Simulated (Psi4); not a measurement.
**B3LYP/6-31G(d) (Cartesian functions) run of CH7AlSi (SMILES [CH3][AlH][SiH3])**

Aim: the vertical singlet–triplet gap of CH7AlSi at B3LYP/6-31G* (Cartesian functions), from 2 runs. 

Program for the calculation: Psi4 1.11.

2 further runs of the same task are left out: 2 set aside as unsound or not needed. Runs told in other sessions of the task aren't counted.

## (1) The structure to begin with

CH7AlSi: 10 atoms, total charge 0, spin state singlet. SMILES: `[CH3][AlH][SiH3]`. The coordinates come from a PBE0-D4/def2-TZVP relaxation.

Bond lengths: C1–Al2 1.953 Å, Al2–Si3 2.461 Å, C1–H4 1.096 Å, C1–H5 1.092 Å, C1–H6 1.096 Å, Al2–H7 1.593 Å, Si3–H8 1.494 Å, Si3–H9 1.494 Å, Si3–H10 1.490 Å. Some angles: C1–Al2–Si3 120.6°, C1–Al2–H7 118.9°, Si3–Al2–H7 120.4°, Al2–C1–H4 110.5°, Al2–C1–H5 113.7°, Al2–C1–H6 110.2°, Al2–Si3–H8 110.9°, Al2–Si3–H9 110.7°, Al2–Si3–H10 114.1°, H4–C1–H5 108.0°.

## (2) A single-point energy at B3LYP/6-31G(d) (Cartesian functions)

Input file run.py:

```python
import psi4

psi4.set_memory(2200000000)
psi4.set_num_threads(1)
psi4.set_output_file('run.log', False)

m = psi4.geometry("""
0 1
C     -1.428400     0.967200    -0.792400
Al     0.409100     0.309500    -0.720900
Si     1.161700    -1.107300     1.145400
H     -1.909200     0.659300    -1.727500
H     -2.050600     0.624100     0.036600
H     -1.438000     2.063000    -0.790400
H      1.416900     0.709200    -1.887700
H      0.334900    -2.347600     1.241000
H      1.000200    -0.395000     2.448500
H      2.586600    -1.533600     1.050400
units angstrom
symmetry c1
""")

psi4.set_options({
    'puream': False,
    'e_convergence': 1e-09,
    'd_convergence': 1e-08,
    'scf_type': 'pk',
    'dft_radial_points': 99,
    'dft_spherical_points': 590,
})

e_tot, wfn = psi4.energy("b3lyp/6-31G*", return_wfn=True)
psi4.oeprop(wfn, "QUADRUPOLE", "LOWDIN_CHARGES", "MULLIKEN_CHARGES", title="B3LYP")
print('E =', round(e_tot, 9))
for k, v in sorted(psi4.core.scalar_variables().items()):
    print(f'{k:45s} {v:18.10f}')
```

Launch:

```console
$ python run.py
```

run.log:

```text
[...]
  Running in c1 symmetry.
[...]
  Nuclear repulsion =  127.815678252016326
[...]
  Multiplicity = 1
[...]
  Nalpha       = 20
  Nbeta        = 20
[...]
    Number of basis functions: 67
[...]
   @RKS iter   1:  -573.96651029694976   -4.90425e-01   1.04273e-02 DIIS/ADIIS
[...]
   @RKS iter  10:  -574.23478214727152   -2.27374e-12   5.95785e-09 DIIS
[...]
    Orbital Energies [Eh]
    ---------------------
    Doubly Occupied:
       1A    -66.105979     2A    -56.042812     3A    -10.160543
       4A     -5.260842     5A     -4.131849     6A     -3.619255
       7A     -3.619084     8A     -3.618167     9A     -2.690038
      10A     -2.682076    11A     -2.681011    12A     -0.680460
      13A     -0.526976    14A     -0.399294    15A     -0.395671
      16A     -0.388634    17A     -0.340964    18A     -0.340598
      19A     -0.288732    20A     -0.258252
[...]
  @RKS Final Energy:  -574.23478214727152
   => Energetics <=
    Nuclear Repulsion Energy =            127.8156782520163262
    One-Electron Energy =               -1048.2225151162344901
    Two-Electron Energy =                 384.5750906278988168
    DFT Exchange-Correlation Energy =     -38.4030359109521555
    Empirical Dispersion Energy =           0.0000000000000000
    VV10 Nonlocal Energy =                  0.0000000000000000
    Total Energy =                       -574.2347821472715168
[...]
 Multipole Moments:
 ------------------------------------------------------------------------------------
     Multipole            Electronic (a.u.)      Nuclear  (a.u.)        Total (a.u.)
 ------------------------------------------------------------------------------------
 L = 1.  Multiply by 2.5417464519 to convert [e a0] to [Debye]
 Dipole X            :          2.0745326           -2.4225707           -0.3480381
 Dipole Y            :         -0.1103744            0.3413707            0.2309963
 Dipole Z            :         -0.9643039            0.7769082           -0.1873957
 Magnitude           :                                                    0.4578285
 L = 2.  Multiply by 1.3450342976 to convert [e a0^2] to [Debye ang]
 Quadrupole XX       :       -202.8222575          174.5777510          -28.2445064
 Quadrupole XY       :        116.4307296         -115.6920907            0.7386389
[...]
  Mulliken Charges: (a.u.)
   Center  Symbol    Alpha    Beta     Spin     Total
       1     C     3.35498  3.35498  0.00000 -0.70997
       2    AL     6.26591  6.26591  0.00000  0.46817
       3    SI     6.99385  6.99385  0.00000  0.01231
       4     H     0.41535  0.41535  0.00000  0.16931
       5     H     0.41644  0.41644  0.00000  0.16712
       6     H     0.41559  0.41559  0.00000  0.16882
       7     H     0.54937  0.54937  0.00000 -0.09873
       8     H     0.52944  0.52944  0.00000 -0.05889
       9     H     0.52951  0.52951  0.00000 -0.05903
      10     H     0.52955  0.52955  0.00000 -0.05910
[...]
```

Standard output:

```text
E = -574.234782147
CURRENT ENERGY                                   -574.2347821473
CURRENT REFERENCE ENERGY                         -574.2347821473
DD SOLVATION ENERGY                                 0.0000000000
DFT FUNCTIONAL TOTAL ENERGY                      -574.2347821473
DFT TOTAL ENERGY                                 -574.2347821473
DFT VV10 ENERGY                                     0.0000000000
DFT XC ENERGY                                     -38.4030359110
GRID ELECTRONS ALPHA                               19.9999998339
GRID ELECTRONS BETA                                19.9999998339
GRID ELECTRONS TOTAL                               39.9999996678
NUCLEAR REPULSION ENERGY                          127.8156782520
ONE-ELECTRON ENERGY                             -1048.2225151162
PCM POLARIZATION ENERGY                             0.0000000000
PE ENERGY                                           0.0000000000
SCF ITERATION ENERGY                             -574.2347821473
SCF ITERATIONS                                     10.0000000000
SCF TOTAL ENERGY                                 -574.2347821473
TWO-ELECTRON ENERGY                               384.5750906279
XC GRID RADIAL POINTS                              99.0000000000
XC GRID SPHERICAL POINTS                          590.0000000000
XC GRID TOTAL POINTS                           555743.0000000000
```

Wall time 9.6 s (1 thread of Intel Xeon 6975P-C (Granite Rapids), shared host); peak memory 1.1 GiB.

## (3) The triplet: energy and gradient at UB3LYP/6-31G(d) (Cartesian functions)

Input file job.dat:

```
memory 2200 mb

molecule mol {
  0 3
  C     -2.69928480     1.82774311    -1.49741898
  Al     0.77308696     0.58487024    -1.36230356
  Si     2.19529484    -2.09249374     2.16449230
  H     -3.60786512     1.24589643    -3.26450188
  H     -3.87507239     1.17937807     0.06916398
  H     -2.71742617     3.89850500    -1.49363953
  H      2.67755295     1.34019377    -3.56723601
  H      0.63286928    -4.43632105     2.34515012
  H      1.89010407    -0.74644182     4.62699442
  H      4.88796559    -2.89808398     1.98496832
  units au
  symmetry c1
}

set basis 6-31G*
set reference uks
set puream false
set e_convergence 1e-09
set d_convergence 1e-08
set scf_type pk
set dft_radial_points 99
set dft_spherical_points 590
set maxiter 100

gradient('b3lyp')
```

Launch:

```console
$ psi4 job.dat job.out -n 1
```

job.out:

```text
[...]
  Running in c1 symmetry.
[...]
  Nuclear repulsion =  127.815678262455876
[...]
  Multiplicity = 3
[...]
  Nalpha       = 21
  Nbeta        = 19
[...]
    Number of basis functions: 67
[...]
   @UKS iter   1:  -573.82718919609090   -3.51104e-01   1.03681e-02 DIIS/ADIIS
[...]
   @UKS iter  15:  -574.09415371775890   -1.13687e-12   5.59979e-09 DIIS
[...]
   @S^2 Observed:                2.002208400E+00
[...]
  @UKS Final Energy:  -574.09415371775890
   => Energetics <=
    Nuclear Repulsion Energy =            127.8156782624558758
    One-Electron Energy =               -1047.2433864930208074
    Two-Electron Energy =                 383.6816698182612981
    DFT Exchange-Correlation Energy =     -38.3481153054552379
    Empirical Dispersion Energy =           0.0000000000000000
    VV10 Nonlocal Energy =                  0.0000000000000000
    Total Energy =                       -574.0941537177588998
  UHF NO Occupations:
  HONO-2 :   19  A 1.9993998
  HONO-1 :   20  A 1.0000000
[...]
 Multipole Moments:
 ------------------------------------------------------------------------------------
     Multipole            Electronic (a.u.)      Nuclear  (a.u.)        Total (a.u.)
 ------------------------------------------------------------------------------------
 L = 1.  Multiply by 2.5417464519 to convert [e a0] to [Debye]
 Dipole X            :          2.1795009           -2.4225707           -0.2430697
 Dipole Y            :         -0.6571982            0.3413707           -0.3158276
 Dipole Z            :         -0.1324899            0.7769082            0.6444183
 Magnitude           :                                                    0.7576971
[...]
  -Total Gradient:
     Atom            X                  Y                   Z
    ------   -----------------  -----------------  -----------------
       1        0.021489247877    -0.003298524807    -0.007685627307
       2       -0.007951339444    -0.012586714308     0.025172545963
       3       -0.005614654133     0.014235817543    -0.020095218484
       4       -0.003384807951     0.006118667075     0.000970978734
       5        0.003130884925    -0.000579180867    -0.000511535460
       6       -0.005296537484    -0.000983725562    -0.003672338372
       7       -0.008367260821     0.005217035585    -0.003991619016
       8        0.003228903514    -0.000388586958     0.001626766963
       9        0.002366647172    -0.002532032310     0.000038817711
      10        0.000393771221    -0.005204385847     0.008152661119
[...]
```

Wall time 23 s (1 thread of Intel Xeon 6975P-C (Granite Rapids), shared host); peak memory 1.2 GiB.

## (4) Summary of results

At B3LYP/6-31G* (Cartesian functions):

```
                                        quantity          value
                           singlet: total energy  -574.23478 Eh
                          singlet: dipole moment         1.16 D
                            singlet: HOMO energy       -7.03 eV
                            singlet: LUMO energy       -1.78 eV
                          singlet: HOMO–LUMO gap        5.25 eV
                           triplet: total energy  -574.09415 Eh
                          triplet: dipole moment         1.93 D
     triplet: HOMO energy (highest over α and β)       -3.43 eV
                                   triplet: ⟨S²⟩          2.002
               triplet: largest force on an atom     1.504 eV/Å
vertical energy of the triplet above the singlet       3.827 eV
```

**Reading.** At this shape the triplet lies 3.83 eV (369 kJ/mol) above the singlet. Mulliken charges (singlet) run from -0.71 on C1 to +0.47 on Al2.
